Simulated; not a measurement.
```yaml
crystal:
  periodic: [false, false, false]
  atoms:
    - {symbol: C, position_ang: [-0.871601, -1.653489, 1.014450]}
    - {symbol: C, position_ang: [0.323139, -0.767634, 1.097934]}
    - {symbol: C, position_ang: [0.625973, 0.192907, 0.232022]}
    - {symbol: O, position_ang: [-0.128680, 0.461746, -0.860786]}
    - {symbol: C, position_ang: [0.214290, 1.645756, -1.539377]}
    - {symbol: H, position_ang: [-0.580162, -2.702155, 0.895798]}
    - {symbol: H, position_ang: [-1.506202, -1.382049, 0.170818]}
    - {symbol: H, position_ang: [-1.471600, -1.594148, 1.927850]}
    - {symbol: H, position_ang: [1.016645, -0.909534, 1.919430]}
    - {symbol: H, position_ang: [-0.421825, 1.754036, -2.421586]}
    - {symbol: H, position_ang: [-0.421825, 1.704036, -2.421586]}
    - {symbol: H, position_ang: [1.263653, 1.632987, -1.856896]}
    - {symbol: H, position_ang: [0.040936, 2.529175, -0.914308]}
basis:
  gaussian: {orbitals: def2-mTZVPP}
hamiltonian: {xc: {name: RPBE}}
output: {forces: true}
```

```sh
$ dft run in.yaml --threads 4 --pin off --events-out ev --progress --plain --max-ram 10444MiB
```

It prints (some lines left out):

```
Functional definition: RPBE
1351 factors; their error is unknown
mean field evaluation 1: about -6057.5257 eV, gradient 7.9e1 eV
mean field evaluation 2: about -5864.4985 eV, gradient 2.4e2 eV
mean field evaluation 4: about -6046.8748 eV, gradient 8.6e1 eV
mean field evaluation 8: about -6073.5909 eV, gradient 1.1e0 eV
mean field evaluation 16: about -6073.5302 eV, gradient 2.6e-2 eV
mean field -6073.53019002 eV, -223.1981176966 hartree, gradient 3.7e-5 eV, S^2 0.000000; 1 other end points of the search recorded, 0 dependent functions left out
reference -6073.53022686 eV, -223.1981190505 hartree; 20, 20 occupied and 120, 120 virtual orbitals, 1351 factors
Total energy: -6073.53022686 eV, -223.1981190505 hartree
Atom 0 at    -0.871601    -1.653489     1.014450 Å, force    -0.266454    -0.433954     0.157533 eV/Å
Atom 1 at     0.323139    -0.767634     1.097934 Å, force    -0.422895    -0.138868    -0.292275 eV/Å
Atom 2 at     0.625973     0.192907     0.232022 Å, force     3.619891     2.816045     0.661926 eV/Å
Atom 3 at    -0.128680     0.461746    -0.860786 Å, force    -4.362396    -0.678244    -3.807925 eV/Å
Atom 4 at     0.214290     1.645756    -1.539377 Å, force     6.720435    -1.596942     9.676404 eV/Å
Atom 5 at    -0.580162    -2.702155     0.895798 Å, force    -0.020102    -0.386576    -0.050918 eV/Å
Atom 6 at    -1.506202    -1.382049     0.170818 Å, force    -0.266371     0.016855    -0.240715 eV/Å
Atom 7 at    -1.471600    -1.594148     1.927850 Å, force    -0.269989    -0.035213     0.261876 eV/Å
Atom 8 at     1.016645    -0.909534     1.919430 Å, force     0.186359    -0.031467     0.259443 eV/Å
Atom 9 at    -0.421825     1.754036    -2.421586 Å, force    -2.151231  5739.992065    -2.872830 eV/Å
Atom 10 at    -0.421825     1.704036    -2.421586 Å, force    -2.366871 -5740.097471    -2.584274 eV/Å
Atom 11 at     1.263653     1.632987    -1.856896 Å, force     0.222347     0.037966    -0.723410 eV/Å
Atom 12 at     0.040936     2.529175    -0.914308 Å, force    -0.622724     0.535803    -0.444835 eV/Å
Dipole moment:    -0.418032     0.919297    -1.279024 e Å
```

(1) What is wrong with this run?

## Answers

(1) One atom was put on top of another. The run converged. The result belongs to that input, not to the molecule as meant.
